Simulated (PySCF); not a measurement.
An unknown gives this computed stick spectrum. Computed with PySCF 2.14.0, density-fitted response routines, TDDFT CAM-B3LYP/def2-SVPD, vertical, gas phase, core orbitals frozen in the response. Geometries: PBE0-D3(BJ)/def2-SVP, one conformer each.

```csv
state,E (eV),λ (nm),f
S1,7.33,169.2,0.149
S2,7.54,164.4,0.332
S3,8.09,153.3,0.0041
S4,8.16,152.0,0.011
S5,8.55,145.1,0.0081
S6,8.79,141.1,0.029
S7,9.08,136.6,0.0036
S8,9.30,133.3,0.0014
S9,9.32,133.0,0.0079
S10,9.35,132.6,0.016
```

Triplets computed (Tamm–Dancoff): 4.40, 7.23, 7.64, 8.00 eV.

Orbital energies (eV): HOMO-3 -12.18, HOMO-2 -11.42, HOMO-1 -10.93, HOMO -9.03, LUMO 1.10, LUMO+1 1.55, LUMO+2 2.09.

Question: Which candidate is it? All have the formula C4H7F.
A. `FC1CCC1`
B. `C[C@@H](C=C)F`
C. `FCC1CC1`

Answer: B. Its S1, at 7.33 eV, is the lowest among the candidates; the nearest of the others has S1 at 8.31 eV. S1 is HOMO→LUMO (59%), HOMO→LUMO+1 (26%). Löwdin shares by element: HOMO carbon 81% or more (atoms not listed hold the other 19%); LUMO carbon 68% (atoms not listed hold the other 32%). At the same level the other candidates give, for their lowest levels:
- `FCC1CC1`: 8.31 eV (f 0.010); 8.48 eV (f 0.002); 8.65 eV (f 0.011); 8.81 eV (f 0.037); 8.85 eV (f 0.015); T1 8.12 eV; HOMO -9.92, LUMO 1.50 eV
- `FC1CCC1`: 8.57 eV (f 0.014); 8.71 eV (f 0.018); 8.71 eV (f 0.041); 8.87 eV (f 0.005); 9.26 eV (f 0.000); T1 8.30 eV; HOMO -10.20, LUMO 1.44 eV

The values belong to the conformer `[CH2:1]=[CH:2][C@H:3]([CH3:4])[F:5]`: C1–C2–C3–C4 120°.

Timing: 3 timed runs behind this (TDDFT CAM-B3LYP/def2-SVPD; inputs of 12 atoms) took 33 s to 1.7 min of wall time each, on one thread of Arm Neoverse V1 or Intel Xeon Platinum 8559C (where recorded). Some hosts were shared with other jobs, which can slow a run.
